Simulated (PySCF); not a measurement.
Bonds broken one at a time in the series B Cl-CH3. Isolated molecules, 0 K electronic values unless said otherwise. Strings in code marks are SMILES.

The four lowest singlet excitations (Tamm–Dancoff). Computed with ωB97X-D3(BJ)/def2-TZVP (PySCF). Excitations are Tamm–Dancoff values on a coarser integration grid. The basis has no diffuse functions, so Rydberg states are missing or too high.

| state | energy (eV) | wavelength (nm) | oscillator strength |
|---|---|---|---|
| S1 | 6.14 | 202 | 0.000 |
| S2 | 7.83 | 158 | 0.004 |
| S3 | 7.89 | 157 | 0.001 |
| S4 | 8.07 | 154 | 0.136 |

Say which member gives these states.
A. `CB(Cl)Cl`
B. `ClB(Cl)Cl`
C. `CB(C)Cl`

C, `CB(C)Cl`
